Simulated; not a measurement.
# How the surface energy of the (100) face of fcc Pd moves with the method

No measured value is used here.

```json
[
 {"level (code)": "LDA", "value (J/m²)": "___"},
 {"level (code)": "PBE", "value (J/m²)": "1.55"},
 {"level (code)": "PBEsol", "value (J/m²)": "1.94"}
]
```

Question: Complete the blanks.

Answer: 
- LDA, value (J/m²): 2.16

Computed faces are unreconstructed. Each level is taken at its own relaxed cell. The program's density-functional and Hartree–Fock values are scalar-relativistic unless marked +SOC, with PAW data made under PBE.
